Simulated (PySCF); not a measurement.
# One shape, several levels: NO2F (nitryl fluoride)

Wanted: a comparison of 6 runs (B3LYP/cc-pVTZ, BHLYP/cc-pVTZ, M06-L/cc-pVTZ, SVWN5/cc-pVTZ, TPSS/cc-pVTZ, r2SCAN/cc-pVTZ) of NO2F (nitryl fluoride). The job is set up through a Python script.

Program for the calculation: PySCF 2.14.0.

## Step 1: The molecule

The species is NO2F (4 atoms), meant as a singlet with charge 0. SMILES: `O=[N+]([O-])F`. Geometry: relaxed at GFN2-xTB.

Bond lengths: O1–N2 1.145 Å, N2–O3 1.145 Å. Angles: O1–N2–O3 140.2°. A long bond or contact: N2–F4 1.545 Å.

## Step 2: A single-point energy at B3LYP/cc-pVTZ (run 1)

job.py reads:

```python
from pyscf import gto, dft

mol = gto.M(
    atom=[
    ('O', (0.188740, 0.465950, 1.115660)),
    ('N', (0.109710, -0.098240, 0.122020)),
    ('O', (0.475520, -1.064170, -0.373030)),
    ('F', (-0.773970, 0.696460, -0.864650)),
],
    spin=0,
    verbose=3,
    basis='cc-pvtz',
    charge=0,
    max_memory=1860,
)

myscf = dft.RKS(mol, xc='b3lyp')
myscf.conv_tol = 1e-10
myscf.grids.level = 5
myscf.kernel()
if not myscf.converged:
    myscf = myscf.newton().run(myscf.mo_coeff, myscf.mo_occ)

e_final = myscf.e_tot
print(f'total energy: {e_final:.8f} hartree')
```

Launch:

```console
OMP_NUM_THREADS=1 python job.py
```

The log of the run:

```text
converged SCF energy = -305.005611754156
total energy: -305.00561175 hartree
```

Wall time 38 s (1 thread of Intel Xeon at 2.50GHz (Skylake/Cascade Lake), shared host); peak memory 0.65 GiB.

## Step 3: A single-point energy at BHLYP/cc-pVTZ (run 2)

run.py reads:

```python
from pyscf import gto, dft

system = gto.M(
    atom=[
    ('O', (0.188740, 0.465950, 1.115660)),
    ('N', (0.109710, -0.098240, 0.122020)),
    ('O', (0.475520, -1.064170, -0.373030)),
    ('F', (-0.773970, 0.696460, -0.864650)),
],
    charge=0,
    verbose=3,
    max_memory=1860,
    basis='cc-pvtz',
    spin=0,
)

ks = dft.RKS(system)
ks.xc = 'bhandhlyp'
ks.grids.level = 5
ks.conv_tol = 1e-10
ks.kernel()
if not ks.converged:
    ks = ks.newton().run(ks.mo_coeff, ks.mo_occ)

e_tot = ks.e_tot
print('E(%s) = %.9f' % ('BHLYP', e_tot))
```

Launch:

```console
OMP_NUM_THREADS=1 python run.py
```

The log of the run:

```text
converged SCF energy = -304.839411520872
E(BHLYP) = -304.839411521
```

Wall time 39 s (1 thread of Intel Xeon at 2.50GHz (Skylake/Cascade Lake), shared host); peak memory 0.65 GiB.

Run 3 isn't shown in full; the table further down has it.

## Step 4: A single-point energy at SVWN5/cc-pVTZ (run 4)

run.py reads:

```python
from pyscf import gto, dft

mol = gto.M(
    atom=[
    ('O', (0.188740, 0.465950, 1.115660)),
    ('N', (0.109710, -0.098240, 0.122020)),
    ('O', (0.475520, -1.064170, -0.373030)),
    ('F', (-0.773970, 0.696460, -0.864650)),
],
    max_memory=1860,
    basis='cc-pvtz',
    verbose=3,
    charge=0,
)

mf = dft.RKS(mol, xc='svwn')
mf.grids.level = 5
mf.conv_tol = 1e-10
mf.kernel()
if not mf.converged:
    mf = mf.newton().run(mf.mo_coeff, mf.mo_occ)

e_final = mf.e_tot
print(f'total energy: {e_final:.8f} hartree')
```

Launch:

```console
OMP_NUM_THREADS=1 python run.py
```

The log of the run:

```text
converged SCF energy = -302.934782776234
total energy: -302.93478278 hartree
```

Wall time 30 s (1 thread of Intel Xeon at 2.50GHz (Skylake/Cascade Lake), shared host); peak memory 0.45 GiB.

Run 5 isn't shown in full; the table further down has it.

## Step 5: The energy at r2SCAN/cc-pVTZ (run 6)

run.py reads:

```python
from pyscf import gto, dft

mol = gto.M(
    atom=[
    ('O', (0.188740, 0.465950, 1.115660)),
    ('N', (0.109710, -0.098240, 0.122020)),
    ('O', (0.475520, -1.064170, -0.373030)),
    ('F', (-0.773970, 0.696460, -0.864650)),
],
    basis='cc-pvtz',
    max_memory=1860,
    verbose=3,
)

myscf = dft.RKS(mol)
myscf.xc = 'r2scan'
myscf.grids.level = 5
myscf.conv_tol = 1e-10
myscf.kernel()
if not myscf.converged:
    myscf = myscf.newton().run(myscf.mo_coeff, myscf.mo_occ)

energy = myscf.e_tot
print('E(%s) = %.9f' % ('R2SCAN', energy))
```

Launch:

```console
OMP_NUM_THREADS=1 python run.py
```

The log of the run:

```text
converged SCF energy = -304.884864989338
E(R2SCAN) = -304.884864989
```

Wall time 67 s (1 thread of Intel Xeon at 2.50GHz (Skylake/Cascade Lake), shared host); peak memory 0.7 GiB.

## Step 6: Overview of the runs

| run | level | energy (Eh) | dipole moment (D) | HOMO energy (eV) | LUMO energy (eV) | wall time |
| --- | --- | --- | --- | --- | --- | --- |
| 1 | B3LYP/cc-pVTZ | -305.005612 | 1.20 | -10.22 | -2.66 | 38 s |
| 2 | BHLYP/cc-pVTZ | -304.839412 | 1.17 | -12.56 | -1.17 | 39 s |
| 3 | M06-L/cc-pVTZ | -304.966303 | 1.32 | -8.84 | -3.13 | 62 s |
| 4 | SVWN5/cc-pVTZ | -302.934783 | 1.21 | -8.66 | -3.69 | 30 s |
| 5 | TPSS/cc-pVTZ | -305.055057 | 1.22 | -8.58 | -3.27 | 63 s |
| 6 | r2SCAN/cc-pVTZ | -304.884865 | 1.23 | -8.96 | -3.29 | 67 s |

## Step 7: Outcome

| quantity | value |
| --- | --- |
| run 6: total energy | -304.88486 Eh |
| run 6: dipole moment | 1.23 D |
| run 6: HOMO energy | -8.96 eV |
| run 6: LUMO energy | -3.29 eV |
| run 6: HOMO–LUMO gap | 5.67 eV |

In words: The dipole moment (its size) runs from 1.17 D (BHLYP/cc-pVTZ) to 1.32 D (M06-L/cc-pVTZ). The HOMO–LUMO gap runs from 4.97 eV (SVWN5/cc-pVTZ) to 11.39 eV (BHLYP/cc-pVTZ). Totals of different functionals can't be ranked against each other. All runs together took 5 min, the longest 67 s.
